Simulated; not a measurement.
fcc Pd, treated with HSE06 (PAW).

An unreconstructed slab of the (111) face, relaxed with r²SCAN and held at that geometry for HSE06, has 6 atoms, two equal faces of 6.621 Å² each and an energy of -41850.2757 eV. A bulk cell of 3 atoms with the same orientation and in-plane k mesh has -20925.6898 eV. Energies are extrapolated to zero smearing.

Numerical settings: no spin polarization (hybrids can favour a magnetic state in Pd, which was not tried), plane-wave cutoff 500 eV, 12×12×1 k mesh (along the axes of the cell as run), Fermi–Dirac smearing 0.1 eV, scalar-relativistic PAW data made under PBE.

Worked out: γ = (E_slab − N E_bulk per atom)/2A = [-41850.2757 − 6 × (-20925.6898/3)]/(2 × 6.621) = 0.0834 eV/Å². With 16.022 J/m² per eV/Å² this is 1.34 J/m², or 0.55 eV per surface cell and face.

Note: exact exchange on metals is sensitive to the k mesh and can open a false gap; the run warned that its exchange threshold was loose for the stress.
